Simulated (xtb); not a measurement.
# CH8BN (SMILES C[BH2-][NH3+]): GFN1-xTB

What is the vertical ionisation energy of CH8BN at GFN1-xTB? 

Program for the calculation: xtb 6.7.1.

7 further runs of the same task are left out: 7 set aside as unsound or not needed.

## (1) The structure to begin with

CH8BN: 11 atoms, total charge 0, spin state singlet. SMILES: `C[BH2-][NH3+]`. The shape is that of a GFN2-xTB optimisation.

Bond lengths: C1–B2 1.621 Å, B2–N3 1.662 Å, C1–H4 1.087 Å, C1–H5 1.092 Å, C1–H6 1.091 Å, B2–H7 1.192 Å, B2–H8 1.193 Å, N3–H9 1.013 Å, N3–H10 1.013 Å, N3–H11 1.014 Å. Some angles: C1–B2–N3 104.6°, C1–B2–H7 113.8°, C1–B2–H8 113.8°, N3–B2–H7 105.1°, N3–B2–H8 105.1°, B2–C1–H4 111.0°, B2–C1–H5 112.6°, B2–C1–H6 112.7°, B2–N3–H9 107.9°, B2–N3–H10 110.2°.

## (2) Energy and gradient at GFN1-xTB

detailed.inp

```
$chrg 0
$spin 0
$end
```

in.coord

```
$coord angs
    -0.8938900     0.5022200    -0.8260100  C
    -0.4351000    -0.3916000     0.4455400  B
     1.2172200    -0.2177700     0.5043700  N
    -1.9718700     0.4621400    -0.9611700  H
    -0.4509000     0.1587000    -1.7626900  H
    -0.6339700     1.5563800    -0.7151600  H
    -0.8286000     0.0236600     1.4916200  H
    -0.6198100    -1.5614300     0.3036400  H
     1.4222900     0.7684900     0.6138200  H
     1.5976700    -0.7476000     1.2795500  H
     1.5969800    -0.5531900    -0.3735000  H
$end
```

The run is started by

```console
$ xtb in.coord --grad --gfn 1 --input detailed.inp --parallel 1 > out.txt
```

The log of the run, cut to the lines that bear on the results:

```text
* xtb version 6.7.1
[...]
          :  # basis functions                  28          :
[...]
          :  # electrons                        20          :
[...]
          :  Hamiltonian                  GFN1-xTB          :
[...]
          :  net charge                          0          :
          :  unpaired electrons                  0          :
[...]
   *** convergence criteria satisfied after 9 iterations ***
[...]
         ::                     SUMMARY                     ::
         :::::::::::::::::::::::::::::::::::::::::::::::::::::
         :: total energy             -11.046309834076 Eh    ::
         :: gradient norm              0.015811023575 Eh/a0 ::
         :: HOMO-LUMO gap              6.054040871429 eV    ::
         ::.................................................::
         :: SCC energy               -11.185652750147 Eh    ::
         :: -> electrostatic           0.023922945676 Eh    ::
         :: repulsion energy           0.141953509407 Eh    ::
         :: dispersion energy         -0.002610593337 Eh    ::
         :: halogen bond corr.         0.000000000000 Eh    ::
         :: add. restraining           0.000000000000 Eh    ::
         :: total charge               0.000000000000 e     ::
         :::::::::::::::::::::::::::::::::::::::::::::::::::::
[...]
        10        2.0000           -0.4015990             -10.9281 (HOMO)
        11                         -0.1791171              -4.8740 (LUMO)
[...]
     #   Z sym  total        # sym  WBO       # sym  WBO       # sym  WBO
 ---------------------------------------------------------------------------
     1   6 C    3.962 --     5 H    0.986     6 H    0.986     2 B    0.985
                             4 H    0.982
     2   5 B    3.538 --     1 C    0.985     7 H    0.953     8 H    0.953
                             3 N    0.614
     3   7 N    3.427 --    10 H    0.936    11 H    0.936     9 H    0.936
                             2 B    0.614
     4   1 H    1.006 --     1 C    0.982
     5   1 H    1.006 --     1 C    0.986
     6   1 H    1.006 --     1 C    0.986
     7   1 H    0.984 --     2 B    0.953
     8   1 H    0.984 --     2 B    0.953
     9   1 H    0.965 --     3 N    0.936
    10   1 H    0.965 --     3 N    0.936
[...]
          | TOTAL ENERGY              -11.046309834076 Eh   |
          | GRADIENT NORM               0.015811023575 Eh/α |
          | HOMO-LUMO GAP               6.054040871429 eV   |
           -------------------------------------------------
[...]
```

Standard error:

```text
normal termination of xtb
```

Run time: 0.034 s. Hardware: 1 thread of Intel Xeon Platinum 8488C (Sapphire Rapids), shared host.

## (3) The doublet cation, same level

coord

```
$coord angs
    -0.8938900     0.5022200    -0.8260100  C
    -0.4351000    -0.3916000     0.4455400  B
     1.2172200    -0.2177700     0.5043700  N
    -1.9718700     0.4621400    -0.9611700  H
    -0.4509000     0.1587000    -1.7626900  H
    -0.6339700     1.5563800    -0.7151600  H
    -0.8286000     0.0236600     1.4916200  H
    -0.6198100    -1.5614300     0.3036400  H
     1.4222900     0.7684900     0.6138200  H
     1.5976700    -0.7476000     1.2795500  H
     1.5969800    -0.5531900    -0.3735000  H
$end
```

The run is started by

```console
$ xtb coord --gfn1 --json --grad -c 1 -u 1 > run.log
```

The log of the run, cut to the lines that bear on the results:

```text
* xtb version 6.7.1
[...]
[WARNING] Please study the warnings concerning your input carefully
-1- prog_main_parseArguments: The use of '--gfn1' is discouraged, please use '--gfn 1' next time
########################################################################
[...]
          :  # basis functions                  28          :
[...]
          :  # electrons                        19          :
[...]
          :  Hamiltonian                  GFN1-xTB          :
[...]
          :  net charge                          1          :
          :  unpaired electrons                  1          :
[...]
   *** convergence criteria satisfied after 14 iterations ***
[...]
         ::                     SUMMARY                     ::
         :::::::::::::::::::::::::::::::::::::::::::::::::::::
         :: total energy             -10.512856249670 Eh    ::
         :: gradient norm              0.061010602813 Eh/a0 ::
         :: HOMO-LUMO gap              7.844299322982 eV    ::
         ::.................................................::
         :: SCC energy               -10.652199165740 Eh    ::
         :: -> electrostatic           0.115582926596 Eh    ::
         :: repulsion energy           0.141953509407 Eh    ::
         :: dispersion energy         -0.002610593337 Eh    ::
         :: halogen bond corr.         0.000000000000 Eh    ::
         :: add. restraining           0.000000000000 Eh    ::
         :: total charge               1.000000000000 e     ::
         :::::::::::::::::::::::::::::::::::::::::::::::::::::
[...]
        10        1.1637           -0.6631695             -18.0458 (HOMO)
        11                         -0.3748969             -10.2015 (LUMO)
[...]
          | TOTAL ENERGY              -10.512856249670 Eh   |
          | GRADIENT NORM               0.061010602813 Eh/α |
          | HOMO-LUMO GAP               7.844299322982 eV   |
           -------------------------------------------------
[...]
```

Standard error:

```text
normal termination of xtb
```

Wall time 0.034 s (1 thread of Intel Xeon Platinum 8488C (Sapphire Rapids), shared host).

## (4) What came out

Level: GFN1-xTB.

```
                                          quantity         value
                       singlet CH8BN: total energy  -11.04631 Eh
                      singlet CH8BN: dipole moment        5.88 D
                        singlet CH8BN: HOMO energy     -10.93 eV
                        singlet CH8BN: LUMO energy      -4.87 eV
                      singlet CH8BN: HOMO–LUMO gap       6.05 eV
                  singlet CH8BN: dispersion energy  -6.85 kJ/mol
           singlet CH8BN: largest force on an atom    0.487 eV/Å
                      doublet cation: total energy  -10.51286 Eh
       doublet cation: HOMO energy (partly filled)     -18.05 eV
                       doublet cation: LUMO energy     -10.20 eV
                 doublet cation: dispersion energy  -6.85 kJ/mol
          doublet cation: largest force on an atom    2.569 eV/Å
vertical ionisation energy (to the doublet cation)     14.516 eV
```

What this shows: Removing an electron at fixed nuclei costs 14.52 eV (1401 kJ/mol). The largest force (singlet CH8BN) is 0.49 eV/Å: the shape isn't a stationary point for this species at this level. xTB total energies overstate such differences by several eV unless an empirical shift is taken off; none is applied here. Mulliken charges (doublet cation) run from -0.35 on N3 to +0.28 on H10.
